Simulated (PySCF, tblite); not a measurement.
# CHF3NS+: diradical character

Wanted: diradical character for CHF3NS+ (`FC(F)(F)[N+]S`).

Programs: tblite 0.8.0 and PySCF 2.14.0, with routines of our own; each step states its level. All values are computed. Atoms count from 0.

### 1 The system as given

7 atoms, charge 1, high-spin multiplicity 3; geometry from: distance geometry.

### 2 Geometry optimisation with GFN2-xTB, multiplicity 3

Job settings and geometry (Å):

```
{"job": {"kind": "relax", "method": "GFN2-xTB"}, "charge": 1, "multiplicity": 3}
N      0.401700     0.472800    -0.558000
C     -0.740300    -0.336500    -0.193600
F     -1.455400     0.354100     0.763100
F     -0.372500    -1.520400     0.416400
F     -1.481200    -0.543700    -1.349400
S      1.773500     0.213100     0.500400
H      1.874200     1.360500     1.320700
```

Started as:

```bash
$ OMP_NUM_THREADS=1 python exch_run.py task.json out
```

The driver reads the jobs from task.json and runs them one after another.

Standard output:

```text
step      E/eV     max force
  0    -608.51702    3.948
  1    -608.94976    2.657
  2    -609.03871    3.592
  3    -609.16072    0.828
  4    -609.18636    0.578
  5    -609.27190    0.783
  6    -609.30017    0.447
  7    -609.31717    0.428
  8    -609.32995    0.394
  9    -609.34658    0.425
 10    -609.35596    0.362
 11    -609.36220    0.200
 12    -609.36497    0.121
 13    -609.36608    0.122
 14    -609.36696    0.108
 15    -609.36771    0.083
 16    -609.36837    0.070
 17    -609.36906    0.091
 18    -609.36981    0.094
 19    -609.37043    0.063
 20    -609.37075    0.041
 21    -609.37085    0.030
 22    -609.37089    0.024
 23    -609.37096    0.026
 24    -609.37109    0.047
 25    -609.37128    0.066
 26    -609.37153    0.077
 27    -609.37182    0.082
 28    -609.37218    0.081
 29    -609.37265    0.082
 30    -609.37321    0.080
 31    -609.37373    0.061
 32    -609.37404    0.031
 33    -609.37414    0.017
```

The steps of the relaxation: (not every step is listed)

```
step  energy from step 0 (eV)  largest force (eV/Å)
   0                   0.0000                3.9484
   1                  -0.4327                2.6572
   2                  -0.5217                3.5915
   3                  -0.6437                0.8276
   4                  -0.6693                0.5785
   5                  -0.7549                0.7833
   6                  -0.7831                0.4471
   7                  -0.8002                0.4282
   8                  -0.8129                0.3942
  10                  -0.8389                0.3623
  12                  -0.8479                0.1211
  14                  -0.8499                0.1077
  16                  -0.8514                0.0699
  18                  -0.8528                0.0944
  20                  -0.8537                0.0414
  22                  -0.8539                0.0244
  24                  -0.8541                0.0466
  26                  -0.8545                0.0773
  28                  -0.8552                0.0809
  29                  -0.8556                0.0817
  30                  -0.8562                0.0795
  31                  -0.8567                0.0614
  32                  -0.8570                0.0313
  33                  -0.8571                0.0168
```

Close pairs (by a distance rule), those that changed most:

```
 bond  before (Å)  after (Å)  change (Å)
N0–S5       1.752      1.548      -0.204
C1–F4       1.388      1.309      -0.080
C1–F2       1.380      1.320      -0.059
C1–F3       1.382      1.329      -0.053
N0–C1       1.446      1.426      -0.020
S5–H6       1.414      1.411      -0.003
```

The next job starts from the end point, and lists it.

### 3 Relaxing the molecule at PBE0-D3(BJ)/def2-SVP, multiplicity 3

Job settings and geometry (Å):

```
{"job": {"kind": "geom", "xc": "PBE0", "basis": "def2-SVP", "d3": "d3bj", "grid": 1, "mult": 3}, "charge": 1, "multiplicity": 3}
N      0.448712     0.377200    -0.175182
C     -0.776346    -0.351106    -0.128729
F     -1.604528     0.271109     0.689889
F     -0.552568    -1.576729     0.333280
F     -1.296337    -0.423123    -1.327676
S      1.916691     0.288779     0.308302
H      1.871043     1.423579     1.145560
```

Standard output:

```text
step   0  E = -789.79848696  max force = 0.048756
step   1  E = -789.80274265  max force = 0.013398
step   2  E = -789.80407753  max force = 0.004562
step   3  E = -789.80430715  max force = 0.002525
step   4  E = -789.80439730  max force = 0.001490
step   5  E = -789.80447827  max force = 0.002250
step   6  E = -789.80456284  max force = 0.003620
step   7  E = -789.80472296  max force = 0.003754
step   8  E = -789.80495266  max force = 0.002557
step   9  E = -789.80505523  max force = 0.001456
step  10  E = -789.80509430  max force = 0.001284
step  11  E = -789.80510172  max force = 0.000940
step  12  E = -789.80511283  max force = 0.000471
step  13  E = -789.80505489  max force = 0.006042
step  14  E = -789.80515977  max force = 0.002835
step  15  E = -789.80518489  max force = 0.001735
step  16  E = -789.80521384  max force = 0.000430
step  17  E = -789.80521874  max force = 0.000443
optimisation converged
```

Wall time 93 s (1 thread of Arm Neoverse V1, shared host); peak memory 0.38 GiB.

The steps of the relaxation: (the energy doesn't fall at every step)

```
step  energy from step 0 (eV)  largest force component (eV/Å)
   0                   0.0000                          2.5071
   1                  -0.1158                          0.6890
   2                  -0.1521                          0.2346
   3                  -0.1584                          0.1298
   4                  -0.1608                          0.0766
   5                  -0.1630                          0.1157
   6                  -0.1653                          0.1861
   7                  -0.1697                          0.1930
   8                  -0.1759                          0.1315
   9                  -0.1787                          0.0749
  10                  -0.1798                          0.0660
  11                  -0.1800                          0.0483
  12                  -0.1803                          0.0242
  13                  -0.1787                          0.3107
  14                  -0.1816                          0.1458
  15                  -0.1823                          0.0892
  16                  -0.1830                          0.0221
  17                  -0.1832                          0.0228
```

Distances of close pairs at the start and the end, largest changes first:

```
 bond  before (Å)  after (Å)  change (Å)
N0–C1       1.426      1.504      +0.078
N0–S5       1.548      1.600      +0.052
S5–H6       1.411      1.377      -0.034
C1–F3       1.329      1.303      -0.026
C1–F4       1.309      1.288      -0.021
C1–F2       1.320      1.304      -0.016
```

The end geometry stands in the next job.

```
                       at the end point  value
point group (found at 0.08 Å tolerance)     C1
                                   ⟨S²⟩  2.010
```

### 4 Geometry optimisation at PBE0-D3(BJ)/def2-SVP, multiplicity 1 (broken symmetry allowed)

Job settings and geometry (Å):

```
{"job": {"kind": "geom", "xc": "PBE0", "basis": "def2-SVP", "d3": "d3bj", "grid": 1, "mult": 1, "from_first": true, "bs": true}, "charge": 1, "multiplicity": 1}
N      0.657856     0.163708    -0.212059
C     -0.724374    -0.428117    -0.262808
F     -1.473146     0.315656     0.502984
F     -0.622942    -1.643056     0.196905
F     -1.111708    -0.401454    -1.490966
S      1.770175     0.337913     0.924958
H      1.510806     1.665058     1.186430
```

Standard output:

```text
step   0  E = -789.79615806  max force = 0.020860
step   1  E = -789.80317733  max force = 0.022390
step   2  E = -789.81564759  max force = 0.028917
step   3  E = -789.82784851  max force = 0.014258
step   4  E = -789.83093071  max force = 0.019731
step   5  E = -789.83251350  max force = 0.009325
step   6  E = -789.83345500  max force = 0.004708
step   7  E = -789.83437692  max force = 0.011393
step   8  E = -789.83498326  max force = 0.011180
step   9  E = -789.83549796  max force = 0.005282
step  10  E = -789.83564037  max force = 0.002275
step  11  E = -789.83565657  max force = 0.001196
step  12  E = -789.83566002  max force = 0.000567
step  13  E = -789.83566162  max force = 0.000146
optimisation converged
```

Wall time 77 s (1 thread of Arm Neoverse V1, shared host); peak memory 0.38 GiB.

Relaxation path:

```
step  energy from step 0 (eV)  largest force component (eV/Å)
   0                   0.0000                          1.0727
   1                  -0.1910                          1.1513
   2                  -0.5303                          1.4870
   3                  -0.8623                          0.7332
   4                  -0.9462                          1.0146
   5                  -0.9893                          0.4795
   6                  -1.0149                          0.2421
   7                  -1.0400                          0.5859
   8                  -1.0565                          0.5749
   9                  -1.0705                          0.2716
  10                  -1.0744                          0.1170
  11                  -1.0748                          0.0615
  12                  -1.0749                          0.0292
  13                  -1.0749                          0.0075
```

Distances of close pairs at the start and the end, largest changes first:

```
 bond  before (Å)  after (Å)  change (Å)
N0–S5       1.600      1.540      -0.061
C1–F3       1.303      1.315      +0.012
C1–F4       1.288      1.298      +0.010
N0–C1       1.504      1.496      -0.009
C1–F2       1.304      1.299      -0.005
S5–H6       1.377      1.376      -0.001
```

The end geometry:

```
N     0.26727    0.64413    0.11043
C    -0.76660   -0.38672   -0.21508
F    -1.85740    0.03731    0.34818
F    -0.42575   -1.56934    0.24878
F    -0.84130   -0.40075   -1.51098
S     1.51253    0.22496    0.91290
H     2.11791    1.46012    0.95121
```

```
                       at the end point  value
point group (found at 0.08 Å tolerance)     Cs
                                   ⟨S²⟩  0.000
```

### 5 Diradical character: CASSCF and SC-NEVPT2/def2-SVP (2,2), geometry of multiplicity 3

Job settings and geometry (Å):

```
{"job": {"kind": "cas", "basis": "def2-SVP", "active": "magnetic"}, "charge": 1, "high_spin_multiplicity": 3}
N      0.657856     0.163708    -0.212059
C     -0.724374    -0.428117    -0.262808
F     -1.473146     0.315656     0.502984
F     -0.622942    -1.643056     0.196905
F     -1.111708    -0.401454    -1.490966
S      1.770175     0.337913     0.924958
H      1.510806     1.665058     1.186430
```

With the program's defaults for keys left out, this is: CASSCF and SC-NEVPT2/def2-SVP spin states, gas phase.

Standard output:

```text
start orbitals: natural orbitals of the high-spin HF determinant (converged)
active space: 2 electrons in 2 orbitals, 27 closed; orbitals optimised for multiplicities 3 1
macro   0  E = -787.8810322909  dE =  0.000e+00  |g| = 1.049e-01
macro   1  E = -787.8841176437  dE = -3.085e-03  |g| = 5.430e-02
macro   2  E = -787.8870143147  dE = -2.897e-03  |g| = 6.372e-02
macro   3  E = -787.8887328658  dE = -1.719e-03  |g| = 7.053e-02
macro   4  E = -787.8898930094  dE = -1.160e-03  |g| = 3.738e-02
macro   5  E = -787.8902218649  dE = -3.289e-04  |g| = 1.533e-02
macro   6  E = -787.8902628879  dE = -4.102e-05  |g| = 8.886e-03
macro   7  E = -787.8902823942  dE = -1.951e-05  |g| = 5.533e-03
macro   8  E = -787.8903110597  dE = -2.867e-05  |g| = 6.261e-03
macro   9  E = -787.8903291573  dE = -1.810e-05  |g| = 7.197e-03
macro  10  E = -787.8903503247  dE = -2.117e-05  |g| = 5.363e-03
macro  11  E = -787.8903579788  dE = -7.654e-06  |g| = 2.784e-03
macro  12  E = -787.8903602734  dE = -2.295e-06  |g| = 1.346e-03
macro  13  E = -787.8903607640  dE = -4.906e-07  |g| = 7.304e-04
macro  14  E = -787.8903608921  dE = -1.281e-07  |g| = 2.966e-04
macro  15  E = -787.8903609147  dE = -2.258e-08  |g| = 1.676e-04
CASSCF converged, mean energy = -787.8903609147
2S+1 = 3  root 0  E(CAS) = -787.89606741  E(NEVPT2) = -788.82624061  occupations 1.000 1.000
2S+1 = 1  root 0  E(CAS) = -787.88465442  E(NEVPT2) = -788.81785612  occupations 1.336 0.664
2S+1 = 1  root 1  E(CAS) = -787.69631947  E(NEVPT2) = -788.85788731  occupations 1.188 0.812
2S+1 = 1  root 2  E(CAS) = -787.67211687  E(NEVPT2) = -788.78660538  occupations 1.382 0.618
D(spin-spin) = 0.1732 cm-1, E/D = 0.055
D(spin-orbit) = 0.6354 cm-1, D(total) = 0.7874 cm-1, E/D = 0.014
```

Run time: 3.6 s. Hardware: 1 thread of Arm Neoverse V1, shared host; peak memory 0.38 GiB.


Mulliken spin populations of the high-spin state:

```
atom  value (e)
  N0       1.09
  C1       0.02
  F2       0.01
  F3       0.01
  F4       0.00
  S5       0.84
  H6       0.03
```

Orbitals, density, ELF and potential are computed afterwards from the orbital file.

The spin density lies nearest to N0 53 %; S5 37 %.

### 6 Diradical character: CASSCF and SC-NEVPT2/def2-SVP (4,4), geometry of multiplicity 3

The job, as its differences from that of step 5:

```diff
@@ -1,2 +1,2 @@
-{"job": {"kind": "cas", "basis": "def2-SVP", "active": "magnetic"}, "charge": 1, "high_spin_multiplicity": 3}
+{"job": {"kind": "cas", "basis": "def2-SVP", "active": "natural", "max": 4, "thr": 0.006, "orbitals": "high"}, "charge": 1, "high_spin_multiplicity": 3}
 N      0.657856     0.163708    -0.212059
```

With the program's defaults for keys left out, this is: CASSCF and SC-NEVPT2/def2-SVP spin states, gas phase.

Standard output:

```text
start orbitals: natural orbitals of the high-spin HF determinant (converged)
active space: 4 electrons in 4 orbitals, 26 closed; orbitals optimised for multiplicities 3
macro   0  E = -787.9165270834  dE =  0.000e+00  |g| = 4.170e-02
macro   1  E = -787.9179543755  dE = -1.427e-03  |g| = 1.921e-02
macro   2  E = -787.9184635278  dE = -5.092e-04  |g| = 1.118e-02
macro   3  E = -787.9185332583  dE = -6.973e-05  |g| = 5.730e-03
macro   4  E = -787.9185898802  dE = -5.662e-05  |g| = 3.648e-03
macro   5  E = -787.9185993454  dE = -9.465e-06  |g| = 2.683e-03
macro   6  E = -787.9186053705  dE = -6.025e-06  |g| = 1.548e-03
macro   7  E = -787.9186060962  dE = -7.257e-07  |g| = 1.013e-03
macro   8  E = -787.9186064931  dE = -3.969e-07  |g| = 4.043e-04
macro   9  E = -787.9186068243  dE = -3.312e-07  |g| = 4.096e-04
macro  10  E = -787.9186073937  dE = -5.694e-07  |g| = 8.576e-04
macro  11  E = -787.9186087565  dE = -1.363e-06  |g| = 1.712e-03
macro  12  E = -787.9186114426  dE = -2.686e-06  |g| = 3.102e-03
macro  13  E = -787.9186142807  dE = -2.838e-06  |g| = 3.208e-03
macro  14  E = -787.9186199539  dE = -5.673e-06  |g| = 1.595e-03
macro  15  E = -787.9186210469  dE = -1.093e-06  |g| = 9.434e-04
macro  16  E = -787.9186218336  dE = -7.867e-07  |g| = 6.487e-04
macro  17  E = -787.9186219774  dE = -1.438e-07  |g| = 4.549e-04
macro  18  E = -787.9186221079  dE = -1.305e-07  |g| = 2.766e-04
macro  19  E = -787.9186221552  dE = -4.726e-08  |g| = 1.636e-04
CASSCF converged, mean energy = -787.9186221552
2S+1 = 3  root 0  E(CAS) = -787.91862216  E(NEVPT2) = -788.83183595  occupations 1.981 1.002 1.000 0.017
2S+1 = 3  root 1  E(CAS) = -787.77750965  E(NEVPT2) = -788.72106693  occupations 1.999 1.001 1.000 0.001
2S+1 = 1  root 0  E(CAS) = -787.89126807  E(NEVPT2) = -788.81068111  occupations 1.980 1.364 0.642 0.014
2S+1 = 1  root 1  E(CAS) = -787.86569017  E(NEVPT2) = -788.81248305  occupations 1.952 1.802 0.245 0.002
2S+1 = 1  root 2  E(CAS) = -787.75525745  E(NEVPT2) = -788.70268093  occupations 1.945 1.935 0.113 0.007
D(spin-spin) = 0.6404 cm-1, E/D = 0.079
D(spin-orbit) = 0.7333 cm-1, D(total) = 1.3410 cm-1, E/D = 0.021
```

It took 2.3 s on 1 thread of Arm Neoverse V1, shared host; peak memory 0.38 GiB.

J and the spin gap of this run are not to be taken as properties: the orbitals were optimised for multiplicity 3 alone, so the other state lies too high.

### 7 Diradical character: HF/def2-SVP, geometry of multiplicity 3

Job settings and geometry (Å):

```
{"job": {"kind": "bs", "xc": "HF", "basis": "def2-SVP", "rks": true, "grid": 1}, "charge": 1, "high_spin_multiplicity": 3}
N      0.657856     0.163708    -0.212059
C     -0.724374    -0.428117    -0.262808
F     -1.473146     0.315656     0.502984
F     -0.622942    -1.643056     0.196905
F     -1.111708    -0.401454    -1.490966
S      1.770175     0.337913     0.924958
H      1.510806     1.665058     1.186430
```

Level: HF/def2-SVP high-spin, broken-symmetry and restricted single points, gas phase.

Standard output:

```text
high-spin state, multiplicity 3
final grid: 74136 points
cycle   1  E = -787.6236835218  dE =  1.618e+00  |g| = 7.866e-01  |ddm| = 2.085e+00
cycle   2  E = -787.8221408856  dE = -1.985e-01  |g| = 4.688e-01  |ddm| = 9.071e-01
cycle   3  E = -787.9050597432  dE = -8.292e-02  |g| = 9.204e-02  |ddm| = 3.488e-01
cycle   4  E = -787.9117654459  dE = -6.706e-03  |g| = 3.568e-02  |ddm| = 1.080e-01
cycle   5  E = -787.9138273860  dE = -2.062e-03  |g| = 1.630e-02  |ddm| = 6.570e-02
cycle   6  E = -787.9142581335  dE = -4.307e-04  |g| = 8.079e-03  |ddm| = 3.091e-02
cycle   7  E = -787.9144019562  dE = -1.438e-04  |g| = 3.607e-03  |ddm| = 2.178e-02
cycle   8  E = -787.9144364609  dE = -3.450e-05  |g| = 1.681e-03  |ddm| = 1.205e-02
cycle   9  E = -787.9144451575  dE = -8.697e-06  |g| = 1.022e-03  |ddm| = 5.342e-03
cycle  10  E = -787.9144490751  dE = -3.918e-06  |g| = 6.135e-04  |ddm| = 3.773e-03
cycle  11  E = -787.9144507671  dE = -1.692e-06  |g| = 3.779e-04  |ddm| = 2.603e-03
cycle  12  E = -787.9144514437  dE = -6.766e-07  |g| = 2.670e-04  |ddm| = 1.500e-03
cycle  13  E = -787.9144518928  dE = -4.490e-07  |g| = 1.522e-04  |ddm| = 1.487e-03
cycle  14  E = -787.9144520639  dE = -1.711e-07  |g| = 9.793e-05  |ddm| = 1.019e-03
cycle  15  E = -787.9144521078  dE = -4.385e-08  |g| = 6.105e-05  |ddm| = 5.165e-04
cycle  16  E = -787.9144521269  dE = -1.910e-08  |g| = 3.994e-05  |ddm| = 3.182e-04
cycle  17  E = -787.9144521350  dE = -8.151e-09  |g| = 2.346e-05  |ddm| = 2.392e-04
converged SCF energy = -787.9144521350

broken-symmetry state, M_S = 0, start: spins of the second site flipped
final grid: 34992 points
cycle   1  E = -787.8944476502  dE = -1.408e-02  |g| = 4.732e-02  |ddm| = 1.376e-01
cycle   2  E = -787.8972410661  dE = -2.793e-03  |g| = 2.444e-02  |ddm| = 6.565e-02
cycle   3  E = -787.8989175070  dE = -1.676e-03  |g| = 1.727e-02  |ddm| = 6.187e-02
cycle   4  E = -787.8995012780  dE = -5.838e-04  |g| = 1.296e-02  |ddm| = 2.843e-02
cycle   5  E = -787.9005781519  dE = -1.077e-03  |g| = 7.747e-03  |ddm| = 7.242e-02
cycle   6  E = -787.9009243696  dE = -3.462e-04  |g| = 4.484e-03  |ddm| = 4.231e-02
cycle   7  E = -787.9010336991  dE = -1.093e-04  |g| = 2.783e-03  |ddm| = 2.535e-02
cycle   8  E = -787.9010730687  dE = -3.937e-05  |g| = 2.154e-03  |ddm| = 1.128e-02
cycle   9  E = -787.9011003357  dE = -2.727e-05  |g| = 1.865e-03  |ddm| = 8.967e-03
cycle  10  E = -787.9011232047  dE = -2.287e-05  |g| = 1.697e-03  |ddm| = 8.041e-03
cycle  11  E = -787.9011731531  dE = -4.995e-05  |g| = 1.327e-03  |ddm| = 2.092e-02
cycle  12  E = -787.9012112981  dE = -3.815e-05  |g| = 9.502e-04  |ddm| = 2.272e-02
cycle  13  E = -787.9012328319  dE = -2.153e-05  |g| = 5.431e-04  |ddm| = 2.289e-02
cycle  14  E = -787.9012365263  dE = -3.694e-06  |g| = 2.909e-04  |ddm| = 8.740e-03
cycle  15  E = -787.9012374344  dE = -9.081e-07  |g| = 1.417e-04  |ddm| = 5.161e-03
cycle  16  E = -787.9012375375  dE = -1.031e-07  |g| = 6.626e-05  |ddm| = 1.354e-03
cycle  17  E = -787.9012375572  dE = -1.969e-08  |g| = 2.854e-05  |ddm| = 4.421e-04
cycle  18  E = -787.9012375603  dE = -3.084e-09  |g| = 1.496e-05  |ddm| = 1.474e-04
converged SCF energy = -787.9012375603

<S^2> high spin = 2.0399, broken symmetry = 1.0131
E(HS) - E(BS) = -2900.26 cm-1
J_noodleman = 2900.26 cm-1
J_unprojected = 1450.13 cm-1
J_yamaguchi = 2824.59 cm-1

restricted closed-shell singlet
final grid: 34992 points
cycle   1  E = -787.8078664963  dE = -1.242e-02  |g| = 4.227e-01  |ddm| = 6.839e-01
cycle   2  E = -787.8108241740  dE = -2.958e-03  |g| = 4.101e-01  |ddm| = 6.458e-01
cycle   3  E = -787.8500916993  dE = -3.927e-02  |g| = 1.821e-02  |ddm| = 3.183e-01
cycle   4  E = -787.8503829852  dE = -2.913e-04  |g| = 1.151e-02  |ddm| = 3.460e-02
cycle   5  E = -787.8505093951  dE = -1.264e-04  |g| = 7.658e-03  |ddm| = 2.093e-02
cycle   6  E = -787.8506423111  dE = -1.329e-04  |g| = 5.958e-03  |ddm| = 2.675e-02
cycle   7  E = -787.8508096318  dE = -1.673e-04  |g| = 4.827e-03  |ddm| = 4.019e-02
cycle   8  E = -787.8509933362  dE = -1.837e-04  |g| = 3.648e-03  |ddm| = 5.691e-02
cycle   9  E = -787.8511403543  dE = -1.470e-04  |g| = 2.166e-03  |ddm| = 7.181e-02
cycle  10  E = -787.8511830744  dE = -4.272e-05  |g| = 1.002e-03  |ddm| = 4.368e-02
cycle  11  E = -787.8511901471  dE = -7.073e-06  |g| = 3.132e-04  |ddm| = 2.069e-02
cycle  12  E = -787.8511904699  dE = -3.228e-07  |g| = 1.364e-04  |ddm| = 4.410e-03
cycle  13  E = -787.8511904982  dE = -2.827e-08  |g| = 6.151e-05  |ddm| = 1.049e-03
cycle  14  E = -787.8511905024  dE = -4.205e-09  |g| = 2.834e-05  |ddm| = 2.749e-04
converged SCF energy = -787.8511905024
```

It took 2.4 s on 1 thread of Arm Neoverse V1, shared host; peak memory 0.38 GiB.

From this job:

```
                                                                           quantity          value
                                                                      J (Yamaguchi)      2825 cm⁻¹
                                                      low less high spin, projected  16.5 kcal/mol
closed shell less high spin (no spin gap: the broken-symmetry state lies far lower)  39.7 kcal/mol
```

(Continued in part 2 of 4.)
